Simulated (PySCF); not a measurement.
Molecule: `C=CPC`, C$_{3}$H$_{7}$P.

Molfile (atoms numbered from 1):
```
C3H7P
     RDKit          3D

 11 10  0  0  0  0  0  0  0  0999 V2000
    1.9840   -0.1771   -0.6430 C   0  0  0  0  0  0  0  0  0  0  0  0
    1.0041   -0.3369    0.2513 C   0  0  0  0  0  0  0  0  0  0  0  0
   -0.2680    0.8851    0.7033 P   0  0  0  0  0  0  0  0  0  0  0  0
   -1.8040   -0.0169    0.1778 C   0  0  0  0  0  0  0  0  0  0  0  0
    2.0541    0.7202   -1.2668 H   0  0  0  0  0  0  0  0  0  0  0  0
    2.7601   -0.9366   -0.7815 H   0  0  0  0  0  0  0  0  0  0  0  0
    0.9861   -1.2531    0.8576 H   0  0  0  0  0  0  0  0  0  0  0  0
   -0.1219    1.7224   -0.4454 H   0  0  0  0  0  0  0  0  0  0  0  0
   -1.7366   -0.4292   -0.8390 H   0  0  0  0  0  0  0  0  0  0  0  0
   -2.6592    0.6727    0.2370 H   0  0  0  0  0  0  0  0  0  0  0  0
   -1.9922   -0.8381    0.8857 H   0  0  0  0  0  0  0  0  0  0  0  0
  1  2  2  0
  2  3  1  0
  3  4  1  0
  1  5  1  0
  1  6  1  0
  2  7  1  0
  3  8  1  0
  4  9  1  0
  4 10  1  0
  4 11  1  0
M  END
```

Geometry PBE0-D3(BJ)/def2-SVP throughout; GIAO in PySCF 2.14, gas phase, one conformer, non-relativistic; equivalent atoms averaged; functional PBE0.

Task: How do the shifts δ (against TMS, H3PO4 at the same level) depend on the basis set? (ppm; last column core-seconds on 1 thread of an Intel Xeon Platinum 8375C, shared host)

Result: 
| basis set | functions | C2 | C1 | C4 | P3 | H6 | H7 | H5 | H8 | H9/H10/H11 | core-s |
| --- | --- | --- | --- | --- | --- | --- | --- | --- | --- | --- | --- |
| pcSseg-0 | 54 | 146.7 | 135.9 | 8.0 | -150.2 | 6.06 | 6.03 | 5.95 | 4.18 | 1.07 | 3.1 |
| cc-pVDZ | 95 | 138.9 | 122.6 | 8.8 | -66.6 | 5.67 | 6.15 | 5.81 | 3.74 | 1.09 | 5.8 |
| aug-cc-pVDZ | 159 | 141.0 | 121.3 | 9.7 | -77.9 | 5.88 | 6.59 | 5.95 | 4.01 | 1.22 | 11 |
| IGLO-III | 219 | 151.8 | 130.7 | 9.0 | -76.0 | 5.72 | 6.47 | 5.87 | 4.08 | 1.16 | 17 |
| cc-pVTZ | 222 | 145.8 | 127.7 | 8.7 | -84.8 | 5.74 | 6.41 | 5.86 | 4.01 | 1.13 | 17 |

Task: Which nucleus moves most, in ppm?

Result: P3 (phosphorus bonded to 2 C, H): from -150.2 ppm with pcSseg-0 to -66.6 ppm with cc-pVDZ. The smallest spread is 0.14 ppm, at H5. Proton shifts span only some 12 ppm, so a few tenths of a ppm matter as much there as several ppm in carbon.

Task: Taking the largest basis, cc-pVTZ (222 functions), as the yardstick, rank the others by their worst heavy-atom deviation.

Result: aug-cc-pVDZ 6.9 ppm (159 functions), IGLO-III 8.8 ppm (219 functions), cc-pVDZ 18.2 ppm (95 functions), pcSseg-0 65.4 ppm (54 functions).

A small basis that lands close on one nucleus may do so by chance; judge by the trend and by all nuclei.
